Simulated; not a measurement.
# [OH···H···SiH$_{2}$], singlet: reading a ladder of total energies

Geometry: a point of a hydrogen-transfer path between rigid fragments, not a stationary point.

```
atom    x (Å)    y (Å)    z (Å)
   O  -1.7597   0.0172   0.0000
   H  -2.0090   0.9438   0.0000
   H  -0.8001   0.0172   0.0000
  Si   0.9883   0.0172   0.0000
   H   1.6005  -0.8571   1.0900
   H   1.6005  -0.8571  -1.0900
```

Basis cc-pVDZ. Only valence electrons are correlated (noble-gas cores frozen), which leaves 14 electrons in 46 orbitals. R marks a restricted (for open shells ROHF) determinant.

Full CI isn't at hand for all of this; RCCSDT(Q) serves as the reference, and is uncertain by about the last step of the cluster series.

Runs differ by some tens of microhartree through their thresholds, so steps under 0.03 kcal/mol mean nothing.

```csv
level,total energy (hartree)
RHF,-366.011290
RMP2,-366.312800
RCCSD,-366.347573
RCCSD(T),-366.354775
RCCSDT,-366.355664
RCCSDT(Q),-366.356400
```

Task: What is the correlation energy at RCCSDT(Q), and what share of it do RMP2 and RCCSDT recover?

Result: E(corr) = -366.356400 − (-366.011290) = -0.345110 hartree = -9.391 eV. RMP2: -0.301510 / -0.345110 = 87.37 %. RCCSDT: -0.344374 / -0.345110 = 99.79 %.

Task: By how many kcal/mol does RCCSD(T) miss RCCSDT(Q) (1 hartree = 627.509 kcal/mol), and which steps make up the rest?

Result: -366.354775 − (-366.356400) = 0.001625 hartree = 1.02 kcal/mol. Steps: RCCSDT − RCCSD(T) = -0.56, RCCSDT(Q) − RCCSDT = -0.46 kcal/mol. Differences between like states or geometries often cancel part of this.

Timing: 19 timed runs behind this (inputs of 6 atoms) needed 0.84 to 80 s of wall time each (median 2.6 s), on one thread of Intel Xeon Platinum 8375C. Among them: CCSD(T)/cc-pVDZ (2 runs), 2.2 to 10 s each; CCSDT(Q)/cc-pVDZ (2 runs), 18 to 80 s each. Launch command: `dft run in.yaml --threads 1 --pin off --events-out ev --progress --plain --max-ram 2393MiB`. Each time covers all that its run computed. The hosts were shared, and the program was a development build.
